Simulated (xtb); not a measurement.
xtb input:

```bash
xtb mol.xyz --gfn 2 --ohess tight --chrg -1 --uhf 1
```
mol.xyz:
```
7

C     -0.58903607     0.07489403    -0.01775927
N      0.83428758    -0.08652195    -0.33336056
H     -1.12946038    -0.59683740    -0.62120605
H     -0.85695384     1.12718029    -0.30208764
H     -0.86692524    -0.06070927     1.00361355
H      1.13129093    -1.02709632    -0.04095254
H      1.43060751     0.55138973     0.21118827
```

Task: Which total energy does the run end on?

Result: -7.62094 Eh (GFN2-xTB). The methylamine radical anion does not keep its starting shape: the C–N bond opens during the optimisation, and this is the energy of the resulting loose [CH3···NH2]⁻ complex (doublet).
